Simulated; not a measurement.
**Molecular dynamics of CH₄F, charge -1**

input.yaml

```yaml
crystal:
  periodic: [false, false, false]
  atoms:
    - { symbol: F, position_ang: [-0.985913, 0.241206, -2.015481] }
    - { symbol: C, position_ang: [0.1942, -0.047569, 0.396339] }
    - { symbol: H, position_ang: [-0.435564, 0.362532, 1.209849] }
    - { symbol: H, position_ang: [1.168835, 0.476175, 0.443756] }
    - { symbol: H, position_ang: [-0.32603, 0.07938, -0.671372] }
    - { symbol: H, position_ang: [0.384371, -1.111723, 0.637008] }
total_charge: -1
basis:
  gaussian: { orbitals: def2-SVP }
hamiltonian:
  xc: pbe0
md:
  timestep: 3.0
  n_steps: 120
  ensemble: nvt_langevin
  temperature: 700.0
  initial_velocities: maxwell_boltzmann
  seed: 138950
  friction: 0.005
```

Launched with:

```bash
$ dft run input.yaml --threads 1 --pin off --max-ram 2048MiB --backend cpu --events-out ev --progress --plain --runs-dir out
```

It starts from a relaxed structure.

Output, in part (one step line in 2, the closing report, with atoms numbered from 0):

```
md step     0: t =     0.00 fs  T =   583.3 K  F+E_penalty+E_count = -3811.27555619 eV  E_kin = 0.452410 eV  (20 SCF iters)
md step     2: t =     6.00 fs  T =   381.7 K  F+E_penalty+E_count = -3811.03948902 eV  E_kin = 0.296037 eV  (25 SCF iters)
md step     4: t =    12.00 fs  T =   446.6 K  F+E_penalty+E_count = -3810.90924012 eV  E_kin = 0.346366 eV  (25 SCF iters)
md step     6: t =    18.00 fs  T =   467.8 K  F+E_penalty+E_count = -3810.86571036 eV  E_kin = 0.362803 eV  (25 SCF iters)
md step     8: t =    24.00 fs  T =  1086.3 K  F+E_penalty+E_count = -3809.78779006 eV  E_kin = 0.842474 eV  (30 SCF iters)
md step    10: t =    30.00 fs  T =  1686.6 K  F+E_penalty+E_count = -3810.19233098 eV  E_kin = 1.308052 eV  (27 SCF iters)
md step    12: t =    36.00 fs  T = 86514.7 K  F+E_penalty+E_count = -3804.00467064 eV  E_kin = 67.097347 eV  (65 SCF iters)
md step    14: t =    42.00 fs  T = 86036.5 K  F+E_penalty+E_count = -3800.23051182 eV  E_kin = 66.726488 eV  (122 SCF iters)
md step    16: t =    48.00 fs  T = 119517.0 K  F+E_penalty+E_count = -3792.90606893 eV  E_kin = 92.692610 eV  (83 SCF iters)
md step    18: t =    54.00 fs  T = 157502.5 K  F+E_penalty+E_count = -3791.66893527 eV  E_kin = 122.152637 eV  (169 SCF iters)
md step    20: t =    60.00 fs  T = 151475.4 K  F+E_penalty+E_count = -3790.03130002 eV  E_kin = 117.478263 eV  (105 SCF iters)
md step    22: t =    66.00 fs  T = 151617.2 K  F+E_penalty+E_count = -3786.05455403 eV  E_kin = 117.588233 eV  (362 SCF iters)
md step    24: t =    72.00 fs  T = 143150.3 K  F+E_penalty+E_count = -3785.85419811 eV  E_kin = 111.021666 eV  (385 SCF iters)
md step    26: t =    78.00 fs  T = 135949.2 K  F+E_penalty+E_count = -3785.83022911 eV  E_kin = 105.436788 eV  (2382 SCF iters)
md step    28: t =    84.00 fs  T = 128197.2 K  F+E_penalty+E_count = -3785.81984268 eV  E_kin = 99.424642 eV  (588 SCF iters)
md step    30: t =    90.00 fs  T = 123211.5 K  F+E_penalty+E_count = -3785.81460201 eV  E_kin = 95.557872 eV  (339 SCF iters)
md step    32: t =    96.00 fs  T = 117127.7 K  F+E_penalty+E_count = -3785.81210676 eV  E_kin = 90.839555 eV  (429 SCF iters)
md step    34: t =   102.00 fs  T = 109195.1 K  F+E_penalty+E_count = -3785.81092919 eV  E_kin = 84.687345 eV  (574 SCF iters)
md step    36: t =   108.00 fs  T = 103448.5 K  F+E_penalty+E_count = -3785.81049152 eV  E_kin = 80.230520 eV  (639 SCF iters)
md step    38: t =   114.00 fs  T = 97284.6 K  F+E_penalty+E_count = -3785.81030362 eV  E_kin = 75.450017 eV  (583 SCF iters)
md step    40: t =   120.00 fs  T = 89504.3 K  F+E_penalty+E_count = -3785.81021355 eV  E_kin = 69.415974 eV  (650 SCF iters)
md step    42: t =   126.00 fs  T = 85057.2 K  F+E_penalty+E_count = -3785.81018465 eV  E_kin = 65.966943 eV  (583 SCF iters)
md step    44: t =   132.00 fs  T = 79793.7 K  F+E_penalty+E_count = -3785.81018043 eV  E_kin = 61.884772 eV  (576 SCF iters)
md step    46: t =   138.00 fs  T = 76158.0 K  F+E_penalty+E_count = -3785.81019080 eV  E_kin = 59.065076 eV  (522 SCF iters)
md step    48: t =   144.00 fs  T = 71122.4 K  F+E_penalty+E_count = -3785.81020682 eV  E_kin = 55.159653 eV  (505 SCF iters)
md step    50: t =   150.00 fs  T = 67265.9 K  F+E_penalty+E_count = -3785.81022850 eV  E_kin = 52.168710 eV  (539 SCF iters)
md step    52: t =   156.00 fs  T = 63539.6 K  F+E_penalty+E_count = -3785.81024371 eV  E_kin = 49.278801 eV  (487 SCF iters)
md step    54: t =   162.00 fs  T = 59270.8 K  F+E_penalty+E_count = -3785.81024573 eV  E_kin = 45.968084 eV  (541 SCF iters)
md step    56: t =   168.00 fs  T = 55722.8 K  F+E_penalty+E_count = -3785.81025121 eV  E_kin = 43.216367 eV  (529 SCF iters)
md step    58: t =   174.00 fs  T = 53809.4 K  F+E_penalty+E_count = -3785.81025080 eV  E_kin = 41.732455 eV  (475 SCF iters)
md step    60: t =   180.00 fs  T = 50329.1 K  F+E_penalty+E_count = -3785.81024959 eV  E_kin = 39.033266 eV  (475 SCF iters)
md step    62: t =   186.00 fs  T = 46089.1 K  F+E_penalty+E_count = -3785.81024856 eV  E_kin = 35.744897 eV  (476 SCF iters)
md step    64: t =   192.00 fs  T = 43415.9 K  F+E_penalty+E_count = -3785.81023693 eV  E_kin = 33.671672 eV  (329 SCF iters)
md step    66: t =   198.00 fs  T = 40356.3 K  F+E_penalty+E_count = -3785.81023006 eV  E_kin = 31.298703 eV  (334 SCF iters)
md step    68: t =   204.00 fs  T = 38323.5 K  F+E_penalty+E_count = -3785.81023171 eV  E_kin = 29.722150 eV  (481 SCF iters)
md step    70: t =   210.00 fs  T = 36105.3 K  F+E_penalty+E_count = -3785.81024433 eV  E_kin = 28.001864 eV  (443 SCF iters)
md step    72: t =   216.00 fs  T = 33269.4 K  F+E_penalty+E_count = -3785.81026173 eV  E_kin = 25.802422 eV  (509 SCF iters)
md step    74: t =   222.00 fs  T = 31783.7 K  F+E_penalty+E_count = -3785.81027561 eV  E_kin = 24.650132 eV  (509 SCF iters)
md step    76: t =   228.00 fs  T = 30685.6 K  F+E_penalty+E_count = -3785.81030761 eV  E_kin = 23.798551 eV  (421 SCF iters)
md step    78: t =   234.00 fs  T = 29245.7 K  F+E_penalty+E_count = -3785.81034128 eV  E_kin = 22.681774 eV  (434 SCF iters)
md step    80: t =   240.00 fs  T = 27123.7 K  F+E_penalty+E_count = -3785.81036577 eV  E_kin = 21.036080 eV  (432 SCF iters)
md step    82: t =   246.00 fs  T = 25641.0 K  F+E_penalty+E_count = -3785.81040125 eV  E_kin = 19.886167 eV  (422 SCF iters)
md step    84: t =   252.00 fs  T = 24213.6 K  F+E_penalty+E_count = -3785.81043432 eV  E_kin = 18.779083 eV  (366 SCF iters)
md step    86: t =   258.00 fs  T = 22500.7 K  F+E_penalty+E_count = -3785.81046817 eV  E_kin = 17.450670 eV  (481 SCF iters)
md step    88: t =   264.00 fs  T = 20321.6 K  F+E_penalty+E_count = -3785.81051094 eV  E_kin = 15.760624 eV  (328 SCF iters)
md step    90: t =   270.00 fs  T = 18607.1 K  F+E_penalty+E_count = -3785.81054864 eV  E_kin = 14.430893 eV  (358 SCF iters)
md step    92: t =   276.00 fs  T = 17760.5 K  F+E_penalty+E_count = -3785.81057406 eV  E_kin = 13.774361 eV  (355 SCF iters)
md step    94: t =   282.00 fs  T = 16652.9 K  F+E_penalty+E_count = -3785.81058658 eV  E_kin = 12.915347 eV  (271 SCF iters)
md step    96: t =   288.00 fs  T = 15518.6 K  F+E_penalty+E_count = -3785.81060116 eV  E_kin = 12.035597 eV  (346 SCF iters)
md step    98: t =   294.00 fs  T = 14369.1 K  F+E_penalty+E_count = -3785.81061966 eV  E_kin = 11.144075 eV  (353 SCF iters)
md step   100: t =   300.00 fs  T = 13761.1 K  F+E_penalty+E_count = -3785.81064329 eV  E_kin = 10.672529 eV  (426 SCF iters)
md step   102: t =   306.00 fs  T = 13046.8 K  F+E_penalty+E_count = -3785.81067592 eV  E_kin = 10.118545 eV  (425 SCF iters)
md step   104: t =   312.00 fs  T = 12522.5 K  F+E_penalty+E_count = -3785.81071073 eV  E_kin = 9.711924 eV  (428 SCF iters)
md step   106: t =   318.00 fs  T = 11943.9 K  F+E_penalty+E_count = -3785.81074471 eV  E_kin = 9.263249 eV  (420 SCF iters)
md step   108: t =   324.00 fs  T = 10973.8 K  F+E_penalty+E_count = -3785.81077895 eV  E_kin = 8.510855 eV  (291 SCF iters)
md step   110: t =   330.00 fs  T = 10417.5 K  F+E_penalty+E_count = -3785.81081325 eV  E_kin = 8.079395 eV  (357 SCF iters)
md step   112: t =   336.00 fs  T = 10072.1 K  F+E_penalty+E_count = -3785.81084955 eV  E_kin = 7.811519 eV  (361 SCF iters)
md step   114: t =   342.00 fs  T =  9251.2 K  F+E_penalty+E_count = -3785.81088639 eV  E_kin = 7.174880 eV  (423 SCF iters)
md step   116: t =   348.00 fs  T =  8696.2 K  F+E_penalty+E_count = -3785.81092110 eV  E_kin = 6.744407 eV  (432 SCF iters)
md step   118: t =   354.00 fs  T =  7951.1 K  F+E_penalty+E_count = -3785.81095763 eV  E_kin = 6.166572 eV  (428 SCF iters)
md step   120: t =   360.00 fs  T =  7413.3 K  F+E_penalty+E_count = -3785.81098903 eV  E_kin = 5.749489 eV  (2021 SCF iters)
Total energy: -3785.81106100 eV, -139.1259903768 hartree
Atom 0 at    -4.810298    -0.780023    -5.976495 Å, force    -0.000065    -0.000077    -0.000037 eV/Å
Atom 1 at   -18.402934   -14.431339     2.025875 Å, force     0.000027     0.000026    -0.000016 eV/Å
Atom 2 at     4.157104    16.828325    67.259323 Å, force     0.000051    -0.000022     0.000018 eV/Å
Atom 3 at   107.188993   114.052797   -93.881079 Å, force     0.000036    -0.000003     0.000045 eV/Å
Atom 4 at   140.475943    73.141063    14.148417 Å, force     0.000017     0.000045    -0.000058 eV/Å
Atom 5 at    44.295476   -19.506035    19.814893 Å, force    -0.000066     0.000030     0.000048 eV/Å
Dipole moment:   -34.170413   -22.408968     0.063370 e Å
```

The run went to its last step. The temperature shot up to 160000 K, far beyond the bath's, so the integration failed: the time step of 3 fs is too long for the fastest motions that this run met, and the later frames carry no physical meaning.

Parted: C2–H3 1.11 → 75.77 Å, C2–H4 1.11 → 203.67 Å, C2–H5 1.19 → 181.82 Å, C2–H6 1.11 → 65.37 Å. It ends as C + F + H + H + H + H (total charge -1). Pairs count as bonded within 1.25 times the sum of covalent radii (0.12 Å more for H–H).

Last frame:

```xyz
6
Properties=species:S:1:pos:R:3
F -4.810 -0.780 -5.976
C -18.403 -14.431 2.026
H 4.157 16.828 67.259
H 107.189 114.053 -93.881
H 140.476 73.141 14.148
H 44.295 -19.506 19.815
```

Run time: 6.3 min on 1 CPU thread of a shared host.
